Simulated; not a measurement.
Antifluorite Na2Se was calculated with LC-ωPBE (plane waves, PAW).

Numerical settings: plane-wave cutoff 460 eV, 6×6×6 k mesh, Fermi–Dirac smearing 0.01 eV, scalar-relativistic PAW data made under PBE.

Computed at the level's own relaxed cell.

Task: Give the computed bulk modulus B0, band gap, lattice parameter a, equilibrium volume per atom and pressure derivative B′ of the bulk modulus.

Result: 
- bulk modulus B0 = 27.5 GPa
- band gap = 7.62 eV (on the SCF k mesh) (direct)
- lattice parameter a = 6.753 Å
- equilibrium volume per atom = 25.66 Å³/atom
- pressure derivative B′ of the bulk modulus = 4.3

Spin–orbit coupling is not included.
